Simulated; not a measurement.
The gradient vanishes at this geometry of [H2Si]+ (point group C2v).

```xyz
3

Si     0.0145     0.5041     0.0258
H     -1.3071    -0.2155     0.0039
H      1.2925    -0.2886    -0.0297
```
Charge +1, spin multiplicity 2.

Problem. A frequency calculation with PBE-D3(BJ)/def2-TZVP, unrestricted as run follows. What does it show?

Solution. Minimum. Vibrational wavenumbers (cm⁻¹): 872, 2067, 2155. The finite-difference Hessian keeps the D3 coordination weights fixed. At this point <S²> = 0.75.
